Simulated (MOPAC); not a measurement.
Si-H bond lengths (Å) of neutral closed-shell molecules, written as SMILES: in each the longest such bond at B3LYP-D3(BJ)/def2-TZVP (unnamed code), beside the same bond after optimisation at PM7 (MOPAC) from that structure, whose symmetry is kept, so that a structure may be a saddle point there. B3LYP-D3(BJ)/def2-TZVP serves to compare with and is no measurement.

The rows were drawn at random among computed neutral closed-shell members with both values; the withheld row is one of them. Species whose geometry shows other bonds than their SMILES are left out. Runs that failed or changed their bonding are left out, and none for the size of its difference.

```
species                                     PM7 (MOPAC) (x)  B3LYP-D3(BJ)/def2-TZVP (y)
------------------------------------------  ---------------  --------------------------
[SiH3][SiH3] (Si2H6) [silylsilane]                    1.463                       1.483
CC(C)(C)N[SiH3]                                       1.460                       1.490
C=CN([SiH3])[SiH3] [N,N-disilylethenamine]            1.461                       1.482
C[SiH](C)[SiH3]                                       1.467                       1.489
C[SiH](C)OC[SiH3]                                     1.458                       1.490
```

**Question.** Fit a constant shift, y = x + a, and use it for COC[SiH2][SiH3] [methoxymethyl(silyl)silane], where PM7 (MOPAC) gives 1.464 Å.

**Answer.** The mean of y - x is a = 0.0250 Å, and the rows scatter about it by 0.0050 Å (root mean square). Prediction for COC[SiH2][SiH3] [methoxymethyl(silyl)silane]: 1.489 Å. The length at B3LYP-D3(BJ)/def2-TZVP is 1.486 Å, so the fit misses by +0.003 Å, against -0.022 Å without it. The fit is meant for species like these alone.
